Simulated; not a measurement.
Input file for the program: FCI/6-31G on SiO, a point of a bond scan (R = 1.513 Å).

Input:
```yaml
crystal:
  periodic: [false, false, false]
  atoms:
    - {symbol: Si, position_ang: [-0.00000000, -0.00000000, -0.55023826]}
    - {symbol: O, position_ang: [0.00000000, 0.00000000, 0.96291696]}
basis:
  gaussian:
    orbitals: 6-31G
magnetization: {spin_polarized: false}
correlation: {method: fci, electrons: outside_noble_gas}
```

It printed:

```
WARN dft: RAYON_NUM_THREADS=1 ignored (pool sized by the plan → 1); use --threads N
Functional definition: HF
integrals: 0.00 GiB planned
393 factors; integrals over basis functions are off by at most 5.1e-8 eV
mean field: 0.05 GiB planned
mean field evaluation 1: about -9892.0068 eV, gradient 4.5e1 eV
mean field evaluation 2: about -9892.0114 eV, gradient 4.5e1 eV
mean field evaluation 4: about -9896.7986 eV, gradient 1.6e0 eV
mean field evaluation 8: about -9896.8132 eV, gradient 6.5e-2 eV
mean field -9896.81317636 eV, -363.7011759305 hartree, gradient 2.1e-6 eV, S^2 0.000000; 0 other end points of the search recorded, 0 dependent functions left out
6 core orbitals not correlated
reference -9896.81317636 eV, -363.7011759305 hartree; 5, 5 occupied and 11, 11 virtual orbitals, 393 factors
configuration interaction: 1.51 GiB planned
state -9902.32912230 eV, -363.9038832046 hartree
Total energy: -9902.32912230 eV, -363.9038832046 hartree
```

The run converged.

Cost: about 15 core-seconds (a rough figure).
